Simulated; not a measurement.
Input file for the program: R-CCSD(T)/def2-SVPD on NH3 (SMILES N) with ghost functions, monomers drawn apart or pushed together.

Input:
```yaml
crystal:
  periodic: [false, false, false]
  atoms:
    - {symbol: N, position_ang: [-1.31223425, -0.30362385, 3.61351296]}
    - {symbol: H, position_ang: [-2.23465978, -0.12764100, 3.99584582]}
    - {symbol: H, position_ang: [-1.20019639, -1.30630181, 3.51304222]}
    - {symbol: H, position_ang: [-0.62657476, 0.00261814, 4.29467332]}
basis:
  gaussian:
    orbitals: def2-SVPD
    ghost_atoms:
      - {symbol: Br, position_ang: [2.33329444, -0.32593754, 0.97760692]}
      - {symbol: Sn, position_ang: [0.43825955, 1.06202369, 0.04339666]}
      - {symbol: H, position_ang: [1.13793765, 1.63113501, -1.42276343]}
      - {symbol: H, position_ang: [0.13735796, 2.38632319, 1.06829482]}
      - {symbol: H, position_ang: [-0.88335386, 0.05540548, -0.32376279]}
magnetization: {spin_polarized: false}
correlation: {method: ccsd_t, electrons: outside_noble_gas}
scf: {lower_state_search: off}
```

Predict the final total energy.

-56.3779 hartree (reference determinant -56.1579, T1 diagnostic 0.010).

How many basis functions does it have, and what does it roughly cost on one machine?

141 functions; about 9 core-seconds (a rough figure).
